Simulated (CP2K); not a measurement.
**CH5NO (SMILES NCO): WC/TZVP-MOLOPT-PBE-GTH (core potential, ngrids 5)**

What is the energy change on altering one bond length of CH5NO at WC/TZVP-MOLOPT-PBE-GTH (core potential, ngrids 5)? 

The results are computed with CP2K 2026.2.

2 further runs of the same task are left out: 1 that didn't finish, 1 set aside as unsound or not needed.

### 1 The structure to begin with

The species is CH5NO (8 atoms), meant as a singlet with charge 0. SMILES: `NCO`. The coordinates come from a GFN2-xTB relaxation. This is one conformer, not always the lowest.

Bond lengths: N1–C2 1.448 Å, C2–O3 1.395 Å, N1–H4 1.015 Å, N1–H5 1.012 Å, C2–H6 1.103 Å, C2–H7 1.103 Å, O3–H8 0.965 Å. Angles: N1–C2–O3 110.1°, N1–C2–H6 107.4°, N1–C2–H7 114.5°, O3–C2–H6 111.0°, O3–C2–H7 105.3°, C2–N1–H4 110.2°, C2–N1–H5 111.0°, C2–O3–H8 107.7°, H6–C2–H7 108.6°, H4–N1–H5 108.3°.

### 2 A single-point energy at WC/TZVP-MOLOPT-PBE-GTH (core potential, ngrids 5)

run.inp

```
&GLOBAL
  PROJECT_NAME run
  RUN_TYPE ENERGY
  PRINT_LEVEL MEDIUM
&END GLOBAL
&FORCE_EVAL
  METHOD Quickstep
  &DFT
    BASIS_SET_FILE_NAME BASIS_MOLOPT_UZH
    POTENTIAL_FILE_NAME POTENTIAL_UZH
    &QS
      METHOD GAPW
      EPS_DEFAULT 1.0E-10
    &END QS
    &MGRID
      CUTOFF 320
      REL_CUTOFF 40
      NGRIDS 5
    &END MGRID
    &POISSON
      PERIODIC NONE
      POISSON_SOLVER ANALYTIC
    &END POISSON
    &SCF
      SCF_GUESS ATOMIC
      EPS_SCF 1.0E-06
      MAX_SCF 100
      ADDED_MOS 5
      &DIAGONALIZATION
        ALGORITHM STANDARD
      &END DIAGONALIZATION
      &MIXING
        METHOD DIRECT_P_MIXING
        ALPHA 0.4
      &END MIXING
    &END SCF
    &XC
      &XC_FUNCTIONAL
        &GGA_X_WC
        &END GGA_X_WC
        &GGA_C_PBE
        &END GGA_C_PBE
      &END XC_FUNCTIONAL
    &END XC
    &PRINT
      &MOMENTS
        PERIODIC F
        REFERENCE COM
        MAX_MOMENT 1
      &END MOMENTS
      &MO ON
        ENERGIES T
        OCCUPATION_NUMBERS T
        NDIGITS 6
        &EACH
          QS_SCF 0
        &END EACH
        ADD_LAST NUMERIC
      &END MO
      &HIRSHFELD OFF
      &END HIRSHFELD
    &END PRINT
  &END DFT
  &SUBSYS
    &CELL
      ABC 11 11.1 11.5
      PERIODIC NONE
    &END CELL
    &COORD
      N      4.759070     5.492980     5.012455
      C      5.640460     5.951990     6.066095
      O      6.021160     4.879660     6.872555
      H      5.253460     4.858370     4.393175
      H      4.415470     6.270190     4.462475
      H      5.091310     6.709880     6.648835
      H      6.584530     6.398170     5.711075
      H      5.223420     4.390120     7.106825
    &END COORD
    &KIND N
      BASIS_SET TZVP-MOLOPT-PBE-GTH-q5
      POTENTIAL GTH-PBE-q5
    &END KIND
    &KIND C
      BASIS_SET TZVP-MOLOPT-PBE-GTH-q4
      POTENTIAL GTH-PBE-q4
    &END KIND
    &KIND O
      BASIS_SET TZVP-MOLOPT-PBE-GTH-q6
      POTENTIAL GTH-PBE-q6
    &END KIND
    &KIND H
      BASIS_SET TZVP-MOLOPT-PBE-GTH-q1
      POTENTIAL GTH-PBE-q1
    &END KIND
  &END SUBSYS
&END FORCE_EVAL
```

The run is started by

```bash
$ OMP_NUM_THREADS=1 cp2k.psmp -i run.inp > run.out 2>&1
```

Standard output:

```text
CP2K| version string:                                       CP2K version 2026.2
[...]
 GLOBAL| Method name                                                        CP2K
[...]
 GLOBAL| Run type                                                         ENERGY
[...]
 DFT| Spin restricted Kohn-Sham (RKS) calculation                            RKS
 DFT| Multiplicity                                                             1
[...]
 DFT| Charge                                                                   0
[...]
 FUNCTIONAL| GGA_X_WC:
[...]
 FUNCTIONAL| GGA_C_PBE:
[...]
 QS| Method:                                                                GAPW
[...]
 QS| Density cutoff [a.u.]:                                                160.0
[...]
 QS| Relative density cutoff [a.u.]:                                        20.0
[...]
                             - Atoms:                                          8
[...]
                             - Spherical basis functions:                     81
[...]
 Number of electrons:                                                         20
[...]
     1 P_Mix/Diag. 0.40E+00    1.2     0.71743417       -34.2965685008 -3.43E+01
[...]
    13 DIIS/Diag.  0.31E-05    1.2     0.00000091       -34.5392076125 -3.93E-12
  *** SCF run converged in    13 steps ***
[...]
  Overlap energy of the core charge distribution:               0.00000067522016
  Self energy of the core charge distribution:                -86.75241105718908
  Core Hamiltonian energy:                                     25.97084649908331
  Hartree energy:                                              50.44000945678833
  Exchange-correlation energy:                                 -9.28437730428411
[...]
                     Mulliken Population Analysis
 #  Atom  Element  Kind  Atomic population                           Net charge
       1     N        1          5.479021                             -0.479021
       2     C        2          3.845153                              0.154847
       3     O        3          6.414853                             -0.414853
       4     H        4          0.804862                              0.195138
       5     H        4          0.821697                              0.178303
       6     H        4          0.942888                              0.057112
       7     H        4          0.938637                              0.061363
       8     H        4          0.752889                              0.247111
 # Total charge                             20.000000                 -0.000000
[...]
  Dipole moment [Debye]
    X= -0.6824344E+00 Y=  0.8682587E+00 Z= -0.1243531E+01  Total=      1.6631171
 ENERGY| Total FORCE_EVAL ( QS ) energy [hartree]            -34.539207612543393
[...]
```

Wall time 17 s (1 thread of Arm Neoverse V1, shared host); peak memory 0.75 GiB.

### 3 The distorted shape

mol.inp

```
&GLOBAL
 PROJECT mol
 RUN_TYPE ENERGY
 PRINT_LEVEL MEDIUM
&END GLOBAL

&FORCE_EVAL
 METHOD Quickstep
 &DFT
  BASIS_SET_FILE_NAME BASIS_MOLOPT_UZH
  POTENTIAL_FILE_NAME POTENTIAL_UZH
  CHARGE 0
  MULTIPLICITY 1
  &QS
   METHOD GAPW
   EPS_DEFAULT 1.0E-10
  &END QS
  &MGRID
   CUTOFF 320
   REL_CUTOFF 40
   NGRIDS 5
  &END MGRID
  &POISSON
   PERIODIC NONE
   POISSON_SOLVER ANALYTIC
  &END POISSON
  &SCF
   SCF_GUESS ATOMIC
   EPS_SCF 1.0E-06
   MAX_SCF 100
   ADDED_MOS 5
   &DIAGONALIZATION
    ALGORITHM STANDARD
   &END DIAGONALIZATION
   &MIXING
    METHOD DIRECT_P_MIXING
    ALPHA 0.4
   &END MIXING
  &END SCF
  &XC
   &XC_FUNCTIONAL
    &GGA_X_WC
    &END GGA_X_WC
    &GGA_C_PBE
    &END GGA_C_PBE
   &END XC_FUNCTIONAL
  &END XC
  &PRINT
   &MOMENTS
    PERIODIC F
    REFERENCE COM
    MAX_MOMENT 1
   &END MOMENTS
   &MO ON
    ENERGIES T
    OCCUPATION_NUMBERS T
    NDIGITS 6
    &EACH
     QS_SCF 0
    &END EACH
    ADD_LAST NUMERIC
   &END MO
   &HIRSHFELD OFF
   &END HIRSHFELD
  &END PRINT
 &END DFT
 &SUBSYS
  &CELL
   ABC [angstrom] 11 11 11.4
   PERIODIC NONE
  &END CELL
  &COORD
   N      4.759070     5.389350     5.002788
   C      5.640460     5.848360     6.056428
   O      5.983081     4.883290     6.782222
   H      5.253460     4.754740     4.383508
   H      4.415470     6.166560     4.452808
   H      5.091310     6.606250     6.639168
   H      6.584530     6.294540     5.701408
   H      5.185341     4.393750     7.016492
  &END COORD
  &KIND N
   BASIS_SET TZVP-MOLOPT-PBE-GTH-q5
   POTENTIAL GTH-PBE-q5
  &END KIND
  &KIND C
   BASIS_SET TZVP-MOLOPT-PBE-GTH-q4
   POTENTIAL GTH-PBE-q4
  &END KIND
  &KIND O
   BASIS_SET TZVP-MOLOPT-PBE-GTH-q6
   POTENTIAL GTH-PBE-q6
  &END KIND
  &KIND H
   BASIS_SET TZVP-MOLOPT-PBE-GTH-q1
   POTENTIAL GTH-PBE-q1
  &END KIND
 &END SUBSYS
&END FORCE_EVAL
```

The run is started by

```bash
$ OMP_NUM_THREADS=1 cp2k.psmp -i mol.inp > mol.out 2>&1
```

Standard output:

```text
CP2K| version string:                                       CP2K version 2026.2
[...]
 GLOBAL| Method name                                                        CP2K
[...]
 GLOBAL| Run type                                                         ENERGY
[...]
 DFT| Spin restricted Kohn-Sham (RKS) calculation                            RKS
 DFT| Multiplicity                                                             1
[...]
 DFT| Charge                                                                   0
[...]
 FUNCTIONAL| GGA_X_WC:
[...]
 FUNCTIONAL| GGA_C_PBE:
[...]
 QS| Method:                                                                GAPW
[...]
 QS| Density cutoff [a.u.]:                                                160.0
[...]
 QS| Relative density cutoff [a.u.]:                                        20.0
[...]
                             - Atoms:                                          8
[...]
                             - Spherical basis functions:                     81
[...]
 Number of electrons:                                                         20
[...]
     1 P_Mix/Diag. 0.40E+00    1.2     0.71670930       -34.3743948329 -3.44E+01
[...]
    13 DIIS/Diag.  0.14E-05    1.5     0.00000065       -34.5166583206 -1.22E-12
  *** SCF run converged in    13 steps ***
[...]
  Overlap energy of the core charge distribution:               0.00000080885405
  Self energy of the core charge distribution:                -86.75241105718908
  Core Hamiltonian energy:                                     26.32386894367605
  Hartree energy:                                              50.16448987322176
  Exchange-correlation energy:                                 -9.36072518148118
[...]
                     Mulliken Population Analysis
 #  Atom  Element  Kind  Atomic population                           Net charge
       1     N        1          5.496774                             -0.496774
       2     C        2          3.858101                              0.141899
       3     O        3          6.332899                             -0.332899
       4     H        4          0.810040                              0.189960
       5     H        4          0.823468                              0.176532
       6     H        4          0.970493                              0.029507
       7     H        4          0.953066                              0.046934
       8     H        4          0.755160                              0.244840
 # Total charge                             20.000000                  0.000000
[...]
  Dipole moment [Debye]
    X= -0.4847599E+00 Y=  0.5122254E+00 Z= -0.9350774E+00  Total=      1.1712117
 ENERGY| Total FORCE_EVAL ( QS ) energy [hartree]            -34.516658320625901
[...]
```

Wall time 19 s (1 thread of Arm Neoverse V1, shared host); peak memory 0.75 GiB.

### 4 Outcome

At WC/TZVP-MOLOPT-PBE-GTH (core potential, ngrids 5):

| quantity | value |
| --- | --- |
| first shape: total energy | -34.53921 Eh |
| first shape: dipole moment | 1.66 D |
| first shape: HOMO energy | -5.71 eV |
| first shape: LUMO energy | 1.10 eV |
| first shape: HOMO–LUMO gap | 6.81 eV |
| distorted shape: total energy | -34.51666 Eh |
| distorted shape: dipole moment | 1.17 D |
| distorted shape: HOMO energy | -5.59 eV |
| distorted shape: LUMO energy | 1.18 eV |
| distorted shape: HOMO–LUMO gap | 6.78 eV |
| energy change with the C2–O3 bond shortened from 1.395 to 1.255 Å | 0.614 eV |

**Reading.** With the C2–O3 bond shortened from 1.395 to 1.255 Å the energy rises by 0.61 eV (14.1 kcal/mol). The first shape isn't relaxed at this level, so the change isn't measured from a minimum.
